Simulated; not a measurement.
What a trial cell of VIn relaxes into

Level of theory: DFT PBE, scalar-relativistic, plane waves, PAW. Cutoff 420 eV, Γ-centred k mesh, Gaussian smearing, no spin polarisation in the final step.

VIn was placed on the zinc blende structure type (F-43m, No. 216), with V in place of Zn, In in place of S, at a guessed volume.

```
CELL_PARAMETERS angstrom
0.00000 2.74710 2.74710
2.74710 0.00000 2.74710
2.74710 2.74710 0.00000
ATOMIC_POSITIONS crystal
V 0.00000 0.00000 0.00000
In 0.75000 0.75000 0.75000
```

Steps on the 6×6×6 mesh (2 atoms). 8 of 8 steps are shown, and the free energy counts from the last. Trial steps that were taken back and renewals of the plane-wave basis can be among the rows.

```
step  ΔF (meV/atom) V (Å³/atom) P (GPa)
   1          485.6        20.73    26.97
   2          130.1        23.91    10.69
   3           22.5        26.59     2.89
   4           11.2        27.73     0.41
   5           11.0        27.94     0.00
   6            1.0        27.94     0.73
   7            0.1        28.32     0.15
   8            0.0        28.32     0.14
```

A final relaxation ran on a 16×16×16 mesh. The relaxed crystal, F-43m (No. 216):

```
V In
1.0
     0.00000    3.05342    3.05342
     3.05342    0.00000    3.05342
     3.05342    3.05342    0.00000
V In
1 1
Cartesian
  0.0000 0.0000 0.0000
  4.5801 4.5801 4.5801
```

For VIn, the volume per atom is 28.47 Å³ and the density is 4.83 g/cm³. The energy over the elements is 1.79 eV/atom and the gap on the 16×16×16 mesh is 0 eV (a metal).

The zero of energy is the elements' standard structures at the same level; no fitted shifts are applied.

The final run used a 16×16×16 mesh on its 2-atom cell and 0.10 eV smearing. The k mesh leaves about 4 meV/atom of noise in metals.

A structure relaxed within its symmetry needn't be a true minimum.

Cost: 3 runs of about 0.79 core-minutes in all, on Intel Xeon 6975P-C (Granite Rapids) (shared hosts).